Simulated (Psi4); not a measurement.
# wB97M-V/pcseg-0 (sweep point 1) run of BH2Cl (SMILES BCl)

Aim: the energy change on altering one bond length of BH2Cl at wB97M-V/pcseg-0 (sweep point 1), from 2 runs. 

The results are computed with Psi4 1.11.

**1. The system as given**

BH2Cl: 4 atoms, total charge 0, spin state singlet. SMILES: `BCl`. Geometry: relaxed at PBE0-D4/def2-TZVP.

Bond lengths: B1–Cl2 1.733 Å, B1–H3 1.190 Å, B1–H4 1.190 Å. Angles: Cl2–B1–H3 118.1°, Cl2–B1–H4 118.1°, H3–B1–H4 123.7°.

**2. A single-point energy at wB97M-V/pcseg-0 (sweep point 1)**

Input file job.inp:

```
memory 1600 mb

molecule {
  0 1
  B     -0.116700     0.021700    -0.075300
  Cl     1.365000    -0.395300     0.721200
  H     -1.106200    -0.559500     0.240400
  H     -0.086600     0.872800    -0.906600
  symmetry c1
}

set globals {
  basis pcseg-0
  puream true
  scf_type pk
  dft_radial_points 99
  dft_spherical_points 590
}

E = energy('wb97m-v')
```

Run with:

```bash
$ psi4 -i job.inp -o job.out -n 1
```

job.out:

```text
[...]
  Running in c1 symmetry.
[...]
  Nuclear repulsion =   37.783015982108225
[...]
  Multiplicity = 1
[...]
  Nalpha       = 12
  Nbeta        = 12
[...]
    Number of basis functions: 26
[...]
   @RKS iter   1:  -485.58558292459111   -3.93734e-01   4.31990e-03 ADIIS/DIIS
[...]
   @RKS iter   7:  -485.59238608039425   -2.14856e-08   6.69717e-07 DIIS
[...]
    Orbital Energies [Eh]
    ---------------------
    Doubly Occupied:
       1A   -101.836445     2A     -9.539058     3A     -7.378236
       4A     -7.373334     5A     -7.369717     6A     -6.977781
       7A     -0.978135     8A     -0.632204     9A     -0.522480
      10A     -0.500966    11A     -0.462701    12A     -0.404182
[...]
  @RKS Final Energy:  -485.59238608039425
   => Energetics <=
    Nuclear Repulsion Energy =             37.7830159821082248
    One-Electron Energy =                -743.2199575358903303
    Two-Electron Energy =                 244.7208115837221385
    DFT Exchange-Correlation Energy =     -24.9761246142636431
    Empirical Dispersion Energy =           0.0000000000000000
    VV10 Nonlocal Energy =                  0.0998685039294406
    Total Energy =                       -485.5923860803942489
[...]
 Multipole Moments:
 ------------------------------------------------------------------------------------
     Multipole            Electronic (a.u.)      Nuclear  (a.u.)        Total (a.u.)
 ------------------------------------------------------------------------------------
 L = 1.  Multiply by 2.5417464519 to convert [e a0] to [Debye]
 Dipole X            :          1.8986654           -2.2620037           -0.3633383
 Dipole Y            :         -0.5342054            0.6365030            0.1022977
 Dipole Z            :          1.0204705           -1.2158337           -0.1953632
 Magnitude           :                                                    0.4250251
[...]
```

It took 27 s on 1 thread of AMD EPYC 7R43 (Zen 3), shared host; peak memory 0.58 GiB.

**3. The distorted shape**

Input file calc.inp:

```
memory 1600 mb

molecule {
  B      0.378053     0.312302    -0.233151
  Cl     1.859753    -0.104698     0.563349
  H     -1.106200    -0.559500     0.240400
  H      0.408153     1.163402    -1.064451
  units angstrom
  symmetry c1
}

set basis pcseg-0
set reference rks
set puream true
set scf_type pk
set dft_radial_points 99
set dft_spherical_points 590

e_tot, wfn = energy("wb97m-v", return_wfn=True)
```

Run with:

```bash
$ psi4 calc.inp calc.out -n 1
```

calc.out:

```text
[...]
  Running in c1 symmetry.
[...]
  Nuclear repulsion =   36.405504708380413
[...]
  Multiplicity = 1
[...]
  Nalpha       = 12
  Nbeta        = 12
[...]
    Number of basis functions: 26
[...]
   @RKS iter   1:  -485.51479349356845   -4.49693e-01   4.72821e-03 DIIS/ADIIS
[...]
   @RKS iter   7:  -485.52312658375979   -1.89132e-08   7.09352e-07 DIIS
[...]
    Orbital Energies [Eh]
    ---------------------
    Doubly Occupied:
       1A   -101.853123     2A     -9.555398     3A     -7.394737
       4A     -7.389420     5A     -7.386116     6A     -7.029104
       7A     -0.993113     8A     -0.627641     9A     -0.524387
      10A     -0.475628    11A     -0.475289    12A     -0.380239
[...]
  @RKS Final Energy:  -485.52312658375979
   => Energetics <=
    Nuclear Repulsion Energy =             36.4055047083804126
    One-Electron Energy =                -740.1640522291693287
    Two-Electron Energy =                 243.0151126707321225
    DFT Exchange-Correlation Energy =     -24.8794346940794853
    Empirical Dispersion Energy =           0.0000000000000000
    VV10 Nonlocal Energy =                  0.0997429603764755
    Total Energy =                       -485.5231265837597903
[...]
 Multipole Moments:
 ------------------------------------------------------------------------------------
     Multipole            Electronic (a.u.)      Nuclear  (a.u.)        Total (a.u.)
 ------------------------------------------------------------------------------------
 L = 1.  Multiply by 2.5417464519 to convert [e a0] to [Debye]
 Dipole X            :          2.6925283           -2.7257587           -0.0332304
 Dipole Y            :         -0.1086620            0.3641082            0.2554462
 Dipole Z            :          0.8073660           -1.0678726           -0.2605066
 Magnitude           :                                                    0.3663614
[...]
```

Wall time 27 s (1 thread of AMD EPYC 7R43 (Zen 3), shared host); peak memory 0.57 GiB.

**4. Outcome**

At wB97M-V/pcseg-0 (sweep point 1):

```
                                                         quantity          value
                                        first shape: total energy  -485.59239 Eh
                                       first shape: dipole moment         1.08 D
                                         first shape: HOMO energy      -11.00 eV
                                         first shape: LUMO energy        0.22 eV
                                       first shape: HOMO–LUMO gap       11.22 eV
                                    distorted shape: total energy  -485.52313 Eh
                                   distorted shape: dipole moment         0.93 D
                                     distorted shape: HOMO energy      -10.35 eV
                                     distorted shape: LUMO energy       -0.07 eV
                                   distorted shape: HOMO–LUMO gap       10.28 eV
energy change with the B1–H3 bond stretched from 1.190 to 1.785 Å       1.885 eV
```

With the B1–H3 bond stretched from 1.190 to 1.785 Å the energy rises by 1.88 eV (182 kJ/mol). The first shape isn't relaxed at this level, so the change isn't measured from a minimum.
